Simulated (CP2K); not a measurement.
# CH4AlO (SMILES [CH3][Al][OH]) at GFN1-xTB

Aim: the vertical electron affinity of CH4AlO at GFN1-xTB, from 2 runs. 

The results are computed with CP2K 2026.2.

3 further runs of the same task are left out: 2 that didn't finish, 1 set aside as unsound or not needed.

**1. Starting point**

CH4AlO: 7 atoms, total charge 0, spin state doublet. SMILES: `[CH3][Al][OH]`. Geometry: a GFN2-xTB relaxation, a rough one for these elements and not checked as a minimum. This is one conformer, not always the lowest.

Bond lengths: C1–Al2 2.045 Å, Al2–O3 1.653 Å, C1–H4 1.092 Å, C1–H5 1.093 Å, C1–H6 1.093 Å, O3–H7 0.950 Å. Angles: C1–Al2–O3 130.4°, Al2–C1–H4 111.7°, Al2–C1–H5 110.4°, Al2–C1–H6 112.4°, Al2–O3–H7 176.8°, H4–C1–H5 107.2°, H4–C1–H6 107.4°, H5–C1–H6 107.5°.

**2. The energy at GFN1-xTB**

mol.inp reads:

```
&FORCE_EVAL
 METHOD QS
 &DFT
  MULTIPLICITY 2
  SPIN_POLARIZED T
  &QS
   METHOD XTB
   EPS_DEFAULT 1.0E-10
   &XTB
    GFN_TYPE 1
    CHECK_ATOMIC_CHARGES F
   &END XTB
  &END QS
  &POISSON
   PERIODIC NONE
   POISSON_SOLVER ANALYTIC
  &END POISSON
  &SCF
   SCF_GUESS ATOMIC
   EPS_SCF 1.0E-07
   MAX_SCF 150
   ADDED_MOS 4
   &DIAGONALIZATION
    ALGORITHM STANDARD
   &END DIAGONALIZATION
   &MIXING
    METHOD DIRECT_P_MIXING
    ALPHA 0.4
   &END MIXING
  &END SCF
  ! extra output
  &PRINT
   &MOMENTS
    PERIODIC F
    REFERENCE COM
    MAX_MOMENT 1
   &END MOMENTS
   &MO ON
    ENERGIES T
    OCCUPATION_NUMBERS T
    NDIGITS 6
    &EACH
     QS_SCF 0
    &END EACH
    ADD_LAST NUMERIC
   &END MO
   &HIRSHFELD OFF
   &END HIRSHFELD
  &END PRINT
 &END DFT
 &SUBSYS
  &CELL
   ABC 13.9 13 12.5
   PERIODIC NONE
  &END CELL
  &COORD
   UNIT bohr
   C     -1.8153465     1.0444894    -0.8065351
   Al     1.7653632    -0.4094659    -0.8489406
   O      3.3701754    -1.9043526     1.3749080
   H     -3.1193331    -0.1087726    -1.9148217
   H     -1.8312391     2.9405839    -1.6243141
   H     -2.5856556     1.1858787     1.1044693
   H      4.2160357    -2.7483610     2.7152152
  &END COORD
  &TOPOLOGY
   &CENTER_COORDINATES
   &END CENTER_COORDINATES
  &END TOPOLOGY
 &END SUBSYS
&END FORCE_EVAL

&GLOBAL
 PROJECT_NAME mol
 RUN_TYPE ENERGY
 PRINT_LEVEL MEDIUM
&END GLOBAL
```

Command:

```sh
$ OMP_NUM_THREADS=1 cp2k.psmp -i mol.inp -o mol.out
```

The program printed:

```text
CP2K| version string:                                       CP2K version 2026.2
[...]
 GLOBAL| Method name                                                        CP2K
[...]
 GLOBAL| Run type                                                         ENERGY
[...]
                             - Atoms:                                          7
[...]
                             - Spherical basis functions:                     25
[...]
 Number of electrons:                                                          9
[...]
     1 P_Mix/Diag. 0.40E+00    0.0     0.41239557       -10.1742063136 -1.02E+01
[...]
    18 DIIS/Diag.  0.33E-07    0.0     0.00000004       -10.2632352773 -6.93E-14
  *** SCF run converged in    18 steps ***
[...]
 TB_DIPOLE| Moment [Debye]         -0.03463748       0.14591124      -0.33963566
 TB_DIPOLE| Derivative [a.u.]       0.00000000       0.00000000       0.00000000
[...]
 ENERGY| Total FORCE_EVAL ( QS ) energy [hartree]            -10.263235277343755
[...]
```

It took 0.36 s on 1 thread of Arm Neoverse V1, shared host.

**3. The singlet anion, same level**

job.inp reads:

```
&FORCE_EVAL
 METHOD QS
 &DFT
  CHARGE -1
  &QS
   METHOD XTB
   EPS_DEFAULT 1.0E-10
   &XTB
    GFN_TYPE 1
    CHECK_ATOMIC_CHARGES F
   &END XTB
  &END QS
  &POISSON
   PERIODIC NONE
   POISSON_SOLVER ANALYTIC
  &END POISSON
  &SCF
   SCF_GUESS ATOMIC
   EPS_SCF 1.0E-07
   MAX_SCF 80
   ADDED_MOS 8
   &DIAGONALIZATION
    ALGORITHM STANDARD
   &END DIAGONALIZATION
   &MIXING
    METHOD DIRECT_P_MIXING
    ALPHA 0.4
   &END MIXING
  &END SCF
  &PRINT
   &MOMENTS
    PERIODIC F
    REFERENCE COM
    MAX_MOMENT 1
   &END MOMENTS
   &MO ON
    ENERGIES T
    OCCUPATION_NUMBERS T
    NDIGITS 6
    &EACH
     QS_SCF 0
    &END EACH
    ADD_LAST NUMERIC
   &END MO
   &HIRSHFELD OFF
   &END HIRSHFELD
  &END PRINT
 &END DFT
 &SUBSYS
  &CELL
   ABC 13.9 13 12.5
   PERIODIC NONE
  &END CELL
  &COORD
   UNIT bohr
   C     -1.8153465     1.0444894    -0.8065351
   Al     1.7653632    -0.4094659    -0.8489406
   O      3.3701754    -1.9043526     1.3749080
   H     -3.1193331    -0.1087726    -1.9148217
   H     -1.8312391     2.9405839    -1.6243141
   H     -2.5856556     1.1858787     1.1044693
   H      4.2160357    -2.7483610     2.7152152
  &END COORD
  &TOPOLOGY
   &CENTER_COORDINATES
   &END CENTER_COORDINATES
  &END TOPOLOGY
 &END SUBSYS
&END FORCE_EVAL
&GLOBAL
 PROJECT job
 RUN_TYPE ENERGY
 PRINT_LEVEL MEDIUM
&END GLOBAL
```

Command:

```sh
$ OMP_NUM_THREADS=1 cp2k.psmp -i job.inp > job.out 2>&1
```

The program printed:

```text
CP2K| version string:                                       CP2K version 2026.2
[...]
 GLOBAL| Method name                                                        CP2K
[...]
 GLOBAL| Run type                                                         ENERGY
[...]
                             - Atoms:                                          7
[...]
                             - Spherical basis functions:                     25
[...]
 Number of electrons:                                                         18
[...]
     1 P_Mix/Diag. 0.40E+00    0.0     0.48681517       -10.3745501821 -1.04E+01
[...]
    13 DIIS/Diag.  0.19E-07    0.0     0.00000001       -10.4640025501 -1.07E-14
  *** SCF run converged in    13 steps ***
[...]
 TB_DIPOLE| Moment [Debye]          2.04446481      -1.06573151       0.60346071
 TB_DIPOLE| Derivative [a.u.]       0.00000000       0.00000000       0.00000000
[...]
 ENERGY| Total FORCE_EVAL ( QS ) energy [hartree]            -10.464002550092841
[...]
```

Wall time 0.34 s (1 thread of Arm Neoverse V1, shared host).

**4. Results**

Level: GFN1-xTB.

| quantity | value |
| --- | --- |
| doublet CH4AlO: total energy | -10.26324 Eh |
| doublet CH4AlO: dipole moment (from atomic charges alone) | 0.37 D |
| doublet CH4AlO: HOMO energy (highest over α and β) | -8.69 eV |
| doublet CH4AlO: LUMO energy (lowest over α and β) | -8.69 eV |
| doublet CH4AlO: dispersion energy | -3.71 kJ/mol |
| singlet anion: total energy | -10.46400 Eh |
| singlet anion: HOMO energy | -2.35 eV |
| singlet anion: LUMO energy | 2.21 eV |
| singlet anion: HOMO–LUMO gap | 4.56 eV |
| singlet anion: dispersion energy | -3.71 kJ/mol |
| vertical electron affinity (to the singlet anion) | 5.463 eV |

At fixed nuclei the extra electron is bound by 5.46 eV (126 kcal/mol). A minimal valence basis can't be trusted even for the sign of an electron affinity. No empirical shift is applied, and without it xTB methods put this difference several eV too high. The dipole (doublet CH4AlO) comes from point charges on the atoms alone, without atomic dipoles, so it is partial.
